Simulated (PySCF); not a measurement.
## Splitting trees

Cartesian coordinates in Å; atom numbers follow the order of the lines, from 1:
```xyz
11

C    -0.9367   -1.0441   -0.1059
C     0.0715    0.0537   -0.3174
C    -0.4439    1.4093   -0.1673
N    -0.8762    2.4744   -0.0337
C     1.5118   -0.1547   -0.0883
O     0.9793   -0.1109   -1.3882
H    -0.4553   -2.0174   -0.2706
H    -1.3434   -1.0099    0.9150
H    -1.7694   -0.9390   -0.8160
H     2.1440    0.6927    0.2027
H     1.8387   -1.1407    0.2656
```

- geometry: PBE0-D3(BJ)/def2-SVP
- GIAO KT2/pcSseg-2 shieldings
- B3LYP/pcJ-1 coupling constants (spin–dipole term only in couplings to heteroatoms)
- program: PySCF 2.14.0 with density-fitted response routines
- no solvent model, equivalent nuclei averaged, relativity neglected, one computed conformer

Scale: ¹H, ¹³C against TMS (reference shieldings calculated alike).

Spectrometer: 800 MHz for ¹H. First-order analysis; couplings under 1 Hz (under 4 Hz in carbon signals) are ignored, and nearly equal couplings are merged; the smaller ones broaden or split the lines further.

Q: What pattern does H11 show (¹H)?

A: A doublet at δ 2.50: 6.7 Hz to H10 (1 × ¹H, 2 bonds away). Lines in Hz from the centre (relative intensity): +3.4 (1), -3.4 (1). The outer lines are 6.7 Hz apart, the sum of the couplings kept, or 0.008 ppm at this field.

Q: What pattern does C1 show in the proton-coupled ¹³C spectrum?

A: A quartet at δ 23.1: 137.2 Hz to H7/H8/H9 (3 × ¹H, 1 bond away). Lines in Hz from the centre (relative intensity): +205.8 (1), +68.6 (3), -68.6 (3), -205.8 (1). The outer lines are 411.6 Hz apart, the sum of the couplings kept, or 2.046 ppm at this field.

Q: What pattern does H10 show (¹H)?

A: A doublet at δ 2.97: 6.7 Hz to H11 (1 × ¹H, 2 bonds away). Lines in Hz from the centre (relative intensity): +3.4 (1), -3.4 (1). The outer lines are 6.7 Hz apart, the sum of the couplings kept, or 0.008 ppm at this field.

Wall-clock times with 11 atoms in the input: B3LYP/pcJ-1 indirect spin-spin coupling, 21 s; KT2/pcSseg-2 NMR shielding, 47 s. They ran on one thread (processor not recorded). Each time covers all that its run computed.
